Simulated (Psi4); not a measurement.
**CH3BO (Borane carbonyl): HF/STO-3G**

Aim: the vertical ionisation energy of CH3BO (Borane carbonyl) at HF/STO-3G, from 2 runs. 

The calculation is run with Psi4 1.11.

1 further run of the same task is left out (set aside as unsound or not needed). Runs told in other sessions of the task aren't counted.

### 1 The system as given

CH3BO: 6 atoms, total charge 0, spin state singlet. SMILES: `[BH3-]C#[O+]`. Geometry: relaxed at PBE0-D4/def2-TZVP.

Bond lengths: B1–C2 1.512 Å, C2–O3 1.127 Å, B1–H4 1.209 Å, B1–H5 1.209 Å, B1–H6 1.209 Å. Angles: B1–C2–O3 179.9°, C2–B1–H4 104.6°, C2–B1–H5 104.5°, C2–B1–H6 104.5°, H4–B1–H5 113.9°, H4–B1–H6 113.9°, H5–B1–H6 113.9°.

### 2 Energy and forces at HF/STO-3G

ch3bo.xyz reads:

```xyz
6
CH3BO
B     -0.275160     0.419730    -0.199910
C      0.494180    -0.755680     0.359250
O      1.068320    -1.631140     0.776320
H     -1.437140     0.121710    -0.050320
H      0.069540     0.485120    -1.356800
H      0.080260     1.360240     0.471460
```

run.py reads:

```python
import psi4

psi4.set_memory(2200000000)
psi4.set_num_threads(1)
psi4.set_output_file('output.dat', False)

with open('ch3bo.xyz') as f:
    atoms = ''.join(f.readlines()[2:])
geom = psi4.geometry('0 1\n' + atoms + 'symmetry c1\nno_reorient\nno_com')

psi4.set_options({
    'basis': 'STO-3G',
    'reference': 'rhf',
    'puream': True,
    'e_convergence': 1e-09,
    'd_convergence': 1e-08,
    'scf_type': 'pk',
})

E, wfn = psi4.gradient("scf", return_wfn=True)
psi4.oeprop(wfn, "DIPOLE", "WIBERG_LOWDIN_INDICES", "MAYER_INDICES")
print('gradient / Eh bohr^-1')
print(E.np.round(6))
print(f'energy = {wfn.energy():.10f} Eh')
```

Command:

```sh
$ python run.py
```

output.dat:

```text
[...]
  Running in c1 symmetry.
[...]
  Nuclear repulsion =   56.830250486033535
[...]
  Multiplicity = 1
[...]
  Nalpha       = 11
  Nbeta        = 11
[...]
    Number of basis functions: 18
[...]
   @RHF iter   1:  -137.25214839017843   -2.03697e+00   1.88346e-02 ADIIS/DIIS
[...]
   @RHF iter  10:  -137.32342716077815    0.00000e+00   3.24401e-09 DIIS
[...]
    Orbital Energies [Eh]
    ---------------------
    Doubly Occupied:
       1A    -20.543874     2A    -11.270187     3A     -7.329216
       4A     -1.550241     5A     -0.847926     6A     -0.720145
       7A     -0.650404     8A     -0.650383     9A     -0.490201
      10A     -0.404939    11A     -0.404920
[...]
  @RHF Final Energy:  -137.32342716077815
   => Energetics <=
    Nuclear Repulsion Energy =             56.8302504860335347
    One-Electron Energy =                -298.5824846861415267
    Two-Electron Energy =                 104.4288070393298256
    Total Energy =                       -137.3234271607781523
[...]
  -Total Gradient:
     Atom            X                  Y                   Z
    ------   -----------------  -----------------  -----------------
       1        0.029927202737    -0.045877195409     0.021766206901
       2        0.009275263012    -0.014011349675     0.006724633280
       3       -0.029357808992     0.044779942039    -0.021329069552
       4       -0.026518067389    -0.007232208779     0.003623375944
       5        0.008201884452     0.001111274249    -0.026454373310
       6        0.008471526180     0.021229537576     0.015669226736
[...]
 Multipole Moments:
 ------------------------------------------------------------------------------------
     Multipole            Electronic (a.u.)      Nuclear  (a.u.)        Total (a.u.)
 ------------------------------------------------------------------------------------
 L = 1.  Multiply by 2.5417464519 to convert [e a0] to [Debye]
 Dipole X            :        -16.1484737           16.7212416            0.5727679
 Dipole Y            :         24.6687608          -25.5443351           -0.8755744
 Dipole Z            :        -11.7361978           12.1525453            0.4163475
 Magnitude           :                                                    1.1260723
[...]
```

Standard output:

```text
gradient / Eh bohr^-1
[[ 0.029927 -0.045877  0.021766]
 [ 0.009275 -0.014011  0.006725]
 [-0.029358  0.04478  -0.021329]
 [-0.026518 -0.007232  0.003623]
 [ 0.008202  0.001111 -0.026454]
 [ 0.008472  0.02123   0.015669]]
energy = -137.3234271608 Eh
```

Run time: 1.6 s. Hardware: 1 thread of AMD EPYC 7R43 (Zen 3), shared host; peak memory 0.17 GiB.

### 3 The doublet cation: the energy at UHF/STO-3G

job.json reads:

```json
{
 "schema_name": "qcschema_input",
 "schema_version": 1,
 "molecule": {
  "schema_name": "qcschema_molecule",
  "schema_version": 2,
  "symbols": ["B", "C", "O", "H", "H", "H"],
  "geometry": [-0.51997704, 0.79317475, -0.37777515, 0.93386486, -1.42802824, 0.67888411, 2.01883221, -3.08240787, 1.46703219, -2.715801, 0.22999857, -0.09509102, 0.13141155, 0.91674394, -2.56398041, 0.15166942, 2.57048106, 0.89093028],
  "molecular_charge": 1,
  "molecular_multiplicity": 2,
  "fix_symmetry": "c1",
  "fix_com": true,
  "fix_orientation": true
 },
 "driver": "energy",
 "model": {
  "method": "hf",
  "basis": "STO-3G"
 },
 "keywords": {
  "reference": "uhf",
  "puream": true,
  "e_convergence": 1e-09,
  "d_convergence": 1e-08,
  "scf_type": "pk",
  "maxiter": 100
 }
}
```

Command:

```sh
$ psi4 --qcschema job.json -n 1 --memory 2200MB
```

stdout:

```text
[...]
  Running in c1 symmetry.
[...]
  Nuclear repulsion =   56.830250529776478
[...]
  Multiplicity = 2
[...]
  Nalpha       = 11
  Nbeta        = 10
[...]
    Number of basis functions: 18
[...]
   @UHF iter   1:  -136.84618416568998   -1.63100e+00   2.00535e-02 DIIS/ADIIS
[...]
   @UHF iter  29:  -136.94819012449528   -2.55795e-13   9.98940e-09 DIIS
[...]
   @S^2 Observed:                8.230012413E-01
[...]
    Orbital Energies [Eh]
    ---------------------
    Alpha Occupied:
       1A    -20.879845     2A    -11.553197     3A     -7.742138
       4A     -1.838323     5A     -1.169157     6A     -1.019329
       7A     -0.946678     8A     -0.930913     9A     -0.892206
      10A     -0.794170    11A     -0.746516
    Alpha Virtual:
      12A     -0.074765    13A     -0.065294    14A      0.250079
      15A      0.337728    16A      0.424425    17A      0.450196
      18A      0.851149
    Beta Occupied:
[...]
  @UHF Final Energy:  -136.94819012449528
   => Energetics <=
    Nuclear Repulsion Energy =             56.8302505297764782
    One-Electron Energy =                -291.6545912488952581
    Two-Electron Energy =                  97.8761505946234820
    Total Energy =                       -136.9481901244952837
  UHF NO Occupations:
  HONO-2 :    9  A 1.9962661
  HONO-1 :   10  A 1.9712311
  HONO-0 :   11  A 1.0000000
  LUNO+0 :   12  A 0.0287689
  LUNO+1 :   13  A 0.0037339
[...]
 Multipole Moments:
 ------------------------------------------------------------------------------------
     Multipole            Electronic (a.u.)      Nuclear  (a.u.)        Total (a.u.)
 ------------------------------------------------------------------------------------
 L = 1.  Multiply by 2.5417464519 to convert [e a0] to [Debye]
 Dipole X            :        -16.1972985           16.7212416            0.5239431
 Dipole Y            :         25.3925290          -25.5443351           -0.1518061
 Dipole Z            :        -11.5907209           12.1525453            0.5618244
 Magnitude           :                                                    0.7830760
[...]
```

The result, in JSON:

```text
{
 "driver": "energy",
 "model": {
  "method": "hf",
  "basis": "STO-3G"
 },
 "success": true,
 "return_result": -136.94819012449528,
 "properties": {
  "calcinfo_nbasis": 18,
  "calcinfo_nmo": 18,
  "calcinfo_nalpha": 11,
  "calcinfo_nbeta": 10,
  "calcinfo_natom": 6,
  "nuclear_repulsion_energy": 56.83025052977648,
  "return_energy": -136.94819012449528,
  "scf_one_electron_energy": -291.65459124889526,
  "scf_two_electron_energy": 97.87615059462348,
  "scf_dipole_moment": [0.5239430740342286, -0.15180608813779983, 0.5618243668824512],
  "scf_total_energy": -136.94819012449528,
  "scf_iterations": 29
 }
}
```

Run time: 1.6 s. Hardware: 1 thread of AMD EPYC 7R43 (Zen 3), shared host; peak memory 0.18 GiB.

### 4 What came out

Level: HF/STO-3G.

| quantity | value |
| --- | --- |
| singlet CH3BO: total energy | -137.32343 Eh |
| singlet CH3BO: dipole moment | 2.86 D |
| singlet CH3BO: HOMO energy | -11.02 eV |
| singlet CH3BO: LUMO energy | 5.60 eV |
| singlet CH3BO: HOMO–LUMO gap | 16.62 eV |
| singlet CH3BO: largest force on an atom | 3.031 eV/Å |
| doublet cation: total energy | -136.94819 Eh |
| doublet cation: HOMO energy (highest over α and β) | -19.44 eV |
| doublet cation: LUMO energy (lowest over α and β) | -9.38 eV |
| doublet cation: ⟨S²⟩ | 0.823 |
| vertical ionisation energy (to the doublet cation) | 10.211 eV |

What this shows: The vertical ionisation energy comes to 10.21 eV (235 kcal/mol). The largest force (singlet CH3BO) is 3.03 eV/Å: too large for a shape near rest; a basis without polarisation functions on a geometry from another level can give that. −ε(HOMO) before ionisation, 11.02 eV, is 0.81 eV above this ionisation energy. In a minimal basis such a difference can be off by several eV, whatever the method.
